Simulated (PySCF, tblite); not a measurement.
## A complex of K+ and 2 × acetonitrile

A gas-phase complex of K+ and 2 × acetonitrile; charge +1, singlet. The structure comes from a short search (6 tight-binding starts) and was relaxed by PBE0-D3(BJ)/def2-SVPD; another way of binding may lie lower. No frequency run checks that it is a minimum.

Parts: 1 = K+ ([K+]), atoms 1, charge +1; 2 = acetonitrile (CC#N), atoms 2–7; 3 = acetonitrile (CC#N), atoms 8–13.

| atom | part | x (Å) | y (Å) | z (Å) |
| --- | --- | --- | --- | --- |
| K1 | 1 | 1.436 | 0.159 | -0.126 |
| C2 | 2 | 0.010 | 2.619 | 4.356 |
| C3 | 2 | 0.379 | 1.947 | 3.128 |
| N4 | 2 | 0.669 | 1.411 | 2.146 |
| H5 | 2 | -0.872 | 2.133 | 4.796 |
| H6 | 2 | 0.842 | 2.571 | 5.073 |
| H7 | 2 | -0.225 | 3.672 | 4.150 |
| C8 | 3 | 3.194 | -2.277 | -4.505 |
| C9 | 3 | 2.715 | -1.603 | -3.316 |
| N10 | 3 | 2.332 | -1.065 | -2.368 |
| H11 | 3 | 4.025 | -2.948 | -4.245 |
| H12 | 3 | 2.383 | -2.868 | -4.952 |
| H13 | 3 | 3.546 | -1.537 | -5.237 |

```json
{"contact": "K1···N4", "kind (by geometry)": "ion contact", "distance (Å)": "2.705", "angle (°)": "-"}
{"contact": "K1···N10", "kind (by geometry)": "ion contact", "distance (Å)": "2.707", "angle (°)": "-"}
```

Interaction energies are complex less parts, with the parts frozen as they stand in it; counterpoise-corrected, in kcal/mol (PySCF).

Task: How strongly do the parts interact, level by level?

Result: 
```json
{"level": "wB97M-D3(BJ)/def2-SVPD", "interaction": "-45.42", "superposition error removed": "-2.12"}
{"level": "PBE0-D3(BJ)/def2-SVPD", "interaction": "-46.63", "superposition error removed": "-2.20"}
```

Task: What holds them together? Decompose the wB97M-D3(BJ)/def2-SVPD energy: frozen parts, their antisymmetrised product, then relaxation.

Result: electrostatic -48.8, Pauli repulsion +15.2, orbital relaxation -12.9, dispersion correction -1.1 kcal/mol, which sum to the value before the counterpoise correction; the Pauli term holds the exchange-correlation of the frozen density too. Of the attraction, 78 % is electrostatic, 20 % is orbital relaxation, 2 % is dispersion correction.

Task: Are the pair energies additive?

Result: The pairs sum to -48.20 kcal/mol (1–2 -24.7, 1–3 -24.7, 2–3 1.2); the rest of +2.78 is a many-body weakening.

The parts were also relaxed and run alone, at the levels used for the complex: shieldings by PBE0/pcSseg-1; core levels by delta-SCF with SCAN, pcX-2 on the ionised atom and pcseg-1 elsewhere, spin-free X2C.

Values alone: shielding of K1 (ppm): 1325.2; shielding of N4 (ppm): -39.4; shielding of N10 (ppm): -39.4; C2 1s core level (eV): 292.80; C3 1s core level (eV): 292.66; N4 1s core level (eV): 405.35.

Task: How do these values change when the complex forms?

Result: 
```
              property   alone  in the complex  change
 shielding of K1 (ppm)  1325.2          1254.5   -70.7
 shielding of N4 (ppm)   -39.4             4.9   +44.4
shielding of N10 (ppm)   -39.4             4.9   +44.4
 C2 1s core level (eV)  292.80          295.75   +2.95
 C3 1s core level (eV)  292.66          296.48   +3.82
 N4 1s core level (eV)  405.35          408.96   +3.61
```

The core-hole states of C3, N4 are spin-contaminated (⟨S²⟩ 0.83, 0.81 against 0.75 for a pure doublet), so those values and differences from them are less sure.
